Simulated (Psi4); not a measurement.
**UPBE/def2-TZVP run of SiH3S (SMILES [SiH2]S)**

Aim: the vertical doublet–quartet gap of SiH3S at UPBE/def2-TZVP, from 2 runs. 

The calculation is run with Psi4 1.11.

4 further runs of the same task are left out: 2 that didn't finish, 2 set aside as unsound or not needed.

## 1. The structure to begin with

SiH3S has 5 atoms, charge 0, and is taken as a doublet. As SMILES, `[SiH2]S`. The shape is that of a PBE0-D4/def2-TZVP optimisation. This is one conformer, not always the lowest.

Bond lengths: Si1–S2 2.132 Å, Si1–H3 1.492 Å, Si1–H4 1.488 Å, S2–H5 1.344 Å. Angles: Si1–S2–H5 94.7°, S2–Si1–H3 111.4°, S2–Si1–H4 105.0°, H3–Si1–H4 110.5°.

## 2. A single-point energy at UPBE/def2-TZVP

h3ssi.dat reads:

```
memory 1600 MB

molecule m {
  0 2
  Si    -0.18198063    -1.31146993    -0.58449229
  S      0.51608420     2.65695493    -0.55652434
  H     -0.17857912    -2.37500779     2.02767613
  H     -2.72177254    -1.59341707    -1.75725632
  H      2.66035644     2.48366705     0.79236216
  units bohr
  symmetry c1
  no_reorient
  no_com
}

set basis def2-TZVP
set reference uks
set puream true
set e_convergence 1e-09
set d_convergence 1e-08
set scf_type pk
set dft_radial_points 99
set dft_spherical_points 590
set maxiter 200

e_tot = energy('pbe')
print_variables()
```

Run with:

```
$ psi4 -i h3ssi.dat -o h3ssi.out -n 1
```

h3ssi.out:

```text
[...]
  Running in c1 symmetry.
[...]
  Nuclear repulsion =   80.927895481947289
[...]
  Multiplicity = 2
[...]
  Nalpha       = 17
  Nbeta        = 16
[...]
    Number of basis functions: 92
[...]
   @UKS iter   1:  -689.04494696612221   -1.58802e-01   6.04602e-03 ADIIS/DIIS
[...]
   @UKS iter  13:  -689.15540288049169   -2.27374e-12   2.37397e-09 DIIS
[...]
   @S^2 Observed:                7.524639244E-01
[...]
    Orbital Energies [Eh]
    ---------------------
    Alpha Occupied:
       1A    -88.055574     2A    -65.424903     3A     -7.683249
       4A     -5.703933     5A     -5.700888     6A     -5.696640
       7A     -5.070538     8A     -3.483311     9A     -3.480577
      10A     -3.478482    11A     -0.681228    12A     -0.478238
      13A     -0.383353    14A     -0.321063    15A     -0.310359
      16A     -0.260572    17A     -0.180806
    Alpha Virtual:
      18A     -0.030061    19A     -0.023492    20A      0.007569
      21A      0.023244    22A      0.114936    23A      0.120298
      24A      0.131845    25A      0.135300    26A      0.142933
[...]
  @UKS Final Energy:  -689.15540288049169
   => Energetics <=
    Nuclear Repulsion Energy =             80.9278954819472887
    One-Electron Energy =               -1114.0917334802074947
    Two-Electron Energy =                 391.3654256797872222
    DFT Exchange-Correlation Energy =     -47.3569905620185736
    Empirical Dispersion Energy =           0.0000000000000000
    VV10 Nonlocal Energy =                  0.0000000000000000
    Total Energy =                       -689.1554028804916925
[...]
 Multipole Moments:
 ------------------------------------------------------------------------------------
     Multipole            Electronic (a.u.)      Nuclear  (a.u.)        Total (a.u.)
 ------------------------------------------------------------------------------------
 L = 1.  Multiply by 2.5417464519 to convert [e a0] to [Debye]
 Dipole X            :         -5.2346804            5.4696232            0.2349427
 Dipole Y            :        -22.7901467           22.6659420           -0.1242047
 Dipole Z            :         16.2164643          -16.0244995            0.1919648
 Magnitude           :                                                    0.3278343
[...]
```

Wall time 31 s (1 thread of Intel Xeon Platinum 8259CL at 2.50GHz (Skylake/Cascade Lake), shared host); peak memory 0.68 GiB.

## 3. The quartet: energy and gradient at UPBE/def2-TZVP

calc.py reads:

```python
import psi4

psi4.set_memory(1600000000)
psi4.set_num_threads(1)
psi4.core.set_output_file('run.log', False)

m = psi4.geometry("""
0 4
Si
S 1 2.132293
H 1 1.492481 2 111.39169
H 1 1.487865 3 110.46229 2 -116.23684
H 2 1.343675 1 94.74795 4 173.28682
symmetry c1
no_reorient
no_com
""")

psi4.set_options({
    'basis': 'def2-TZVP',
    'reference': 'uks',
    'puream': True,
    'e_convergence': 1e-09,
    'd_convergence': 1e-08,
    'scf_type': 'pk',
    'dft_radial_points': 99,
    'dft_spherical_points': 590,
    'maxiter': 200,
})

e_tot = psi4.gradient("pbe", molecule=m)
print('gradient / Eh bohr^-1')
print(e_tot.np.round(6))
for k, v in sorted(psi4.core.scalar_variables().items()):
    print(f'{k:45s} {v:18.10f}')
```

Run with:

```
$ python calc.py
```

run.log:

```text
[...]
  Running in c1 symmetry.
[...]
  Nuclear repulsion =   80.927909859448505
[...]
  Multiplicity = 4
[...]
  Nalpha       = 18
  Nbeta        = 15
[...]
    Number of basis functions: 92
[...]
   @UKS iter   1:  -688.79653452861032    8.96109e-02   6.06904e-03 DIIS/ADIIS
[...]
   @UKS iter  17:  -688.94145178395274   -2.50111e-12   9.89370e-09 DIIS
[...]
   @S^2 Observed:                3.755588764E+00
[...]
    Orbital Energies [Eh]
    ---------------------
    Alpha Occupied:
       1A    -88.125484     2A    -65.444451     3A     -7.751310
       4A     -5.777288     5A     -5.767686     6A     -5.764460
       7A     -5.089606     8A     -3.503482     9A     -3.499479
      10A     -3.496905    11A     -0.744377    12A     -0.502437
      13A     -0.419544    14A     -0.355695    15A     -0.351246
      16A     -0.326844    17A     -0.209872    18A     -0.061874
    Alpha Virtual:
      19A     -0.055549    20A     -0.012027    21A      0.002692
      22A      0.083903    23A      0.099226    24A      0.103562
      25A      0.109825    26A      0.125044    27A      0.140689
[...]
  @UKS Final Energy:  -688.94145178395274
   => Energetics <=
    Nuclear Repulsion Energy =             80.9279098594485049
    One-Electron Energy =               -1112.6488206830165382
    Two-Electron Energy =                 390.1088586884458209
    DFT Exchange-Correlation Energy =     -47.3293996488306306
    Empirical Dispersion Energy =           0.0000000000000000
    VV10 Nonlocal Energy =                  0.0000000000000000
    Total Energy =                       -688.9414517839527434
[...]
 Multipole Moments:
 ------------------------------------------------------------------------------------
     Multipole            Electronic (a.u.)      Nuclear  (a.u.)        Total (a.u.)
 ------------------------------------------------------------------------------------
 L = 1.  Multiply by 2.5417464519 to convert [e a0] to [Debye]
 Dipole X            :          0.0554444            0.1522776            0.2077220
 Dipole Y            :         -1.4480018            1.3132515           -0.1347503
 Dipole Z            :          1.8892850           -1.8679852            0.0212998
 Magnitude           :                                                    0.2485151
[...]
  -Total Gradient:
     Atom            X                  Y                   Z
    ------   -----------------  -----------------  -----------------
       1       -0.003626659481     0.014423240362     0.041155811257
       2       -0.073435927181     0.043933099602    -0.022059741077
       3       -0.000054490898    -0.007924271941    -0.007820952068
       4        0.000213396386     0.002682257495     0.001597427136
       5        0.076904611320    -0.053114706679    -0.012874688263
[...]
```

Standard output:

```text
Memory set to   1.490 GiB by Python driver.
  Threads set to 1 by Python driver.
gradient / Eh bohr^-1
[[-3.6270e-03  1.4423e-02  4.1156e-02]
 [-7.3436e-02  4.3933e-02 -2.2060e-02]
 [-5.4000e-05 -7.9240e-03 -7.8210e-03]
 [ 2.1300e-04  2.6820e-03  1.5970e-03]
 [ 7.6905e-02 -5.3115e-02 -1.2875e-02]]
CURRENT ENERGY                                   -688.9414517840
CURRENT REFERENCE ENERGY                         -688.9414517840
DD SOLVATION ENERGY                                 0.0000000000
DFT FUNCTIONAL TOTAL ENERGY                      -688.9414517840
DFT TOTAL ENERGY                                 -688.9414517840
DFT VV10 ENERGY                                     0.0000000000
DFT XC ENERGY                                     -47.3293996488
GRID ELECTRONS ALPHA                               18.0000000916
GRID ELECTRONS BETA                                15.0000000131
GRID ELECTRONS TOTAL                               33.0000001047
NUCLEAR REPULSION ENERGY                           80.9279098594
ONE-ELECTRON ENERGY                             -1112.6488206830
PCM POLARIZATION ENERGY                             0.0000000000
PE ENERGY                                           0.0000000000
SCF ITERATION ENERGY                             -688.9414517840
SCF ITERATIONS                                     17.0000000000
SCF TOTAL ENERGY                                 -688.9414517840
TWO-ELECTRON ENERGY                               390.1088586884
XC GRID RADIAL POINTS                              99.0000000000
XC GRID SPHERICAL POINTS                          590.0000000000
XC GRID TOTAL POINTS                           278892.0000000000
```

Wall time 45 s (1 thread of Intel Xeon Platinum 8259CL at 2.50GHz (Skylake/Cascade Lake), shared host); peak memory 0.68 GiB.

## 4. What came out

Level: UPBE/def2-TZVP.

| quantity | value |
| --- | --- |
| doublet: total energy | -689.15540 Eh |
| doublet: dipole moment | 0.83 D |
| doublet: HOMO energy (highest over α and β) | -4.92 eV |
| doublet: LUMO energy (lowest over α and β) | -3.44 eV |
| doublet: ⟨S²⟩ | 0.752 |
| quartet: total energy | -688.94145 Eh |
| quartet: dipole moment | 0.63 D |
| quartet: HOMO energy (highest over α and β) | -1.68 eV |
| quartet: ⟨S²⟩ | 3.756 |
| quartet: largest force on an atom | 4.851 eV/Å |
| vertical energy of the quartet above the doublet | 5.822 eV |

In words: At this shape the quartet lies 5.82 eV (562 kJ/mol) above the doublet.
